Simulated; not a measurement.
Molecular dynamics of BH4NO

input.yaml

```yaml
crystal:
  periodic: [false, false, false]
  atoms:
    - { symbol: B, position_ang: [0.097355, -0.197182, 0.150892] }
    - { symbol: "N", position_ang: [-0.025248, 0.043836, 1.5273] }
    - { symbol: H, position_ang: [-0.916749, 0.131966, 1.993366] }
    - { symbol: H, position_ang: [0.779382, 0.144426, 2.135277] }
    - { symbol: O, position_ang: [1.3539, -0.300702, -0.390895] }
    - { symbol: H, position_ang: [1.32722, -0.465783, -1.338158] }
    - { symbol: H, position_ang: [-0.90436, -0.30846, -0.527681] }
basis:
  gaussian: { orbitals: def2-SVP }
hamiltonian:
  xc: r2scan
  dispersion: d4
md:
  timestep: 0.5
  n_steps: 150
  ensemble: nvt_nose_hoover
  temperature: 300.0
  initial_velocities: maxwell_boltzmann
  seed: 984363
  nose_hoover: { tau: 100.0, chain_length: 3 }
  temperature_schedule:
    - { n_steps: 37, end_temperature: 300.0 }
    - { n_steps: 113, end_temperature: 10.0 }
```

Command:

```bash
$ dft run input.yaml --threads 1 --pin off --max-ram 2048MiB --backend cpu --events-out ev --progress --plain --runs-dir out
```

It starts from a relaxed structure.

Output, in part (one step line in 6, the closing report, with atoms numbered from 0):

```
md step     0: t =     0.00 fs  T =   300.0 K (target 300.0 K)  F+E_penalty+E_count = -4275.38428445 eV  E_kin = 0.193890 eV  conserved = -4275.19039446 eV  (25 SCF iters)
md step     6: t =     3.00 fs  T =   157.2 K (target 300.0 K)  F+E_penalty+E_count = -4275.28966027 eV  E_kin = 0.101580 eV  conserved = -4275.18809988 eV  (28 SCF iters)
md step    12: t =     6.00 fs  T =   100.9 K (target 300.0 K)  F+E_penalty+E_count = -4275.25304737 eV  E_kin = 0.065242 eV  conserved = -4275.18792688 eV  (28 SCF iters)
md step    18: t =     9.00 fs  T =   194.5 K (target 300.0 K)  F+E_penalty+E_count = -4275.31525709 eV  E_kin = 0.125675 eV  conserved = -4275.18987060 eV  (28 SCF iters)
md step    24: t =    12.00 fs  T =   130.0 K (target 300.0 K)  F+E_penalty+E_count = -4275.27210991 eV  E_kin = 0.084034 eV  conserved = -4275.18857298 eV  (29 SCF iters)
md step    30: t =    15.00 fs  T =    59.3 K (target 300.0 K)  F+E_penalty+E_count = -4275.22477446 eV  E_kin = 0.038333 eV  conserved = -4275.18728906 eV  (29 SCF iters)
md step    36: t =    18.00 fs  T =   151.9 K (target 300.0 K)  F+E_penalty+E_count = -4275.28613015 eV  E_kin = 0.098166 eV  conserved = -4275.18921812 eV  (29 SCF iters)
md step    42: t =    21.00 fs  T =   163.9 K (target 288.5 K)  F+E_penalty+E_count = -4275.29351123 eV  E_kin = 0.105905 eV  conserved = -4275.18928132 eV  (29 SCF iters)
md step    48: t =    24.00 fs  T =    69.5 K (target 273.1 K)  F+E_penalty+E_count = -4275.23016961 eV  E_kin = 0.044931 eV  conserved = -4275.18753045 eV  (29 SCF iters)
md step    54: t =    27.00 fs  T =   111.4 K (target 257.7 K)  F+E_penalty+E_count = -4275.25742529 eV  E_kin = 0.071978 eV  conserved = -4275.18841826 eV  (28 SCF iters)
md step    60: t =    30.00 fs  T =   218.4 K (target 242.3 K)  F+E_penalty+E_count = -4275.32722405 eV  E_kin = 0.141141 eV  conserved = -4275.18980928 eV  (29 SCF iters)
md step    66: t =    33.00 fs  T =   173.4 K (target 226.9 K)  F+E_penalty+E_count = -4275.29584416 eV  E_kin = 0.112062 eV  conserved = -4275.18863992 eV  (29 SCF iters)
md step    72: t =    36.00 fs  T =   129.2 K (target 211.5 K)  F+E_penalty+E_count = -4275.26538274 eV  E_kin = 0.083480 eV  conserved = -4275.18797270 eV  (30 SCF iters)
md step    78: t =    39.00 fs  T =   232.7 K (target 196.1 K)  F+E_penalty+E_count = -4275.33305739 eV  E_kin = 0.150372 eV  conserved = -4275.18990917 eV  (28 SCF iters)
md step    84: t =    42.00 fs  T =   221.0 K (target 180.7 K)  F+E_penalty+E_count = -4275.32394800 eV  E_kin = 0.142846 eV  conserved = -4275.18960124 eV  (29 SCF iters)
md step    90: t =    45.00 fs  T =   118.9 K (target 165.3 K)  F+E_penalty+E_count = -4275.25487705 eV  E_kin = 0.076876 eV  conserved = -4275.18779547 eV  (29 SCF iters)
md step    96: t =    48.00 fs  T =   173.9 K (target 149.9 K)  F+E_penalty+E_count = -4275.29094071 eV  E_kin = 0.112395 eV  conserved = -4275.18949940 eV  (29 SCF iters)
md step   102: t =    51.00 fs  T =   209.4 K (target 134.5 K)  F+E_penalty+E_count = -4275.31358296 eV  E_kin = 0.135344 eV  conserved = -4275.19017705 eV  (28 SCF iters)
md step   108: t =    54.00 fs  T =    94.0 K (target 119.1 K)  F+E_penalty+E_count = -4275.23569323 eV  E_kin = 0.060730 eV  conserved = -4275.18784416 eV  (27 SCF iters)
md step   114: t =    57.00 fs  T =   109.1 K (target 103.7 K)  F+E_penalty+E_count = -4275.24498204 eV  E_kin = 0.070534 eV  conserved = -4275.18835421 eV  (29 SCF iters)
md step   120: t =    60.00 fs  T =   203.8 K (target 88.3 K)  F+E_penalty+E_count = -4275.30692062 eV  E_kin = 0.131734 eV  conserved = -4275.18993811 eV  (29 SCF iters)
md step   126: t =    63.00 fs  T =   126.7 K (target 72.9 K)  F+E_penalty+E_count = -4275.25462736 eV  E_kin = 0.081882 eV  conserved = -4275.18823516 eV  (29 SCF iters)
md step   132: t =    66.00 fs  T =    74.1 K (target 57.5 K)  F+E_penalty+E_count = -4275.21906309 eV  E_kin = 0.047898 eV  conserved = -4275.18740196 eV  (29 SCF iters)
md step   138: t =    69.00 fs  T =   167.1 K (target 42.1 K)  F+E_penalty+E_count = -4275.28063606 eV  E_kin = 0.107965 eV  conserved = -4275.18929583 eV  (29 SCF iters)
md step   144: t =    72.00 fs  T =   186.3 K (target 26.7 K)  F+E_penalty+E_count = -4275.29242648 eV  E_kin = 0.120387 eV  conserved = -4275.18872323 eV  (29 SCF iters)
md step   150: t =    75.00 fs  T =   151.6 K (target 11.3 K)  F+E_penalty+E_count = -4275.27002143 eV  E_kin = 0.097996 eV  conserved = -4275.18717778 eV  (25 SCF iters)
Total energy: -4275.27002950 eV, -157.1132757019 hartree
Atom 0 at     0.114719    -0.183477     0.150669 Å, force    -0.720680    -0.024028     0.577063 eV/Å
Atom 1 at    -0.036773     0.046900     1.533939 Å, force    -0.188172    -0.157732    -0.985218 eV/Å
Atom 2 at    -0.915025     0.019255     2.026088 Å, force    -0.077280     0.088676     0.009995 eV/Å
Atom 3 at     0.776758     0.143101     2.098556 Å, force     0.646232     0.056354     0.735539 eV/Å
Atom 4 at     1.355349    -0.309617    -0.398633 Å, force     0.386967     0.493060     2.938619 eV/Å
Atom 5 at     1.259955    -0.426649    -1.298506 Å, force    -0.022846    -0.432016    -3.196408 eV/Å
Atom 6 at    -0.885259    -0.281613    -0.530380 Å, force    -0.024221    -0.024314    -0.079590 eV/Å
Dipole moment:    -0.098459    -0.003780     0.077673 e Å
```

The run went to its last step. The conserved energy stayed within 0.48 meV per atom of its start (net change 0.46 meV per atom), so the integration is sound. The schedule's set-point averaged 106 K over the second half and the system 157 K, so it lags behind the ramp. A run of 0.075 ps of so small a system gives no equilibrium averages.

The same pairs are bonded in the first frame and the last. Pairs count as bonded within 1.25 times the sum of covalent radii (0.12 Å more for H–H).

Last frame:

```xyz
7
Properties=species:S:1:pos:R:3
B 0.115 -0.183 0.151
N -0.037 0.047 1.534
H -0.915 0.019 2.026
H 0.777 0.143 2.099
O 1.355 -0.310 -0.399
H 1.260 -0.427 -1.298
H -0.885 -0.282 -0.530
```

Run time: 5.3 min on 1 thread of Arm Neoverse V1 (shared host), peak memory 0.11 GiB.
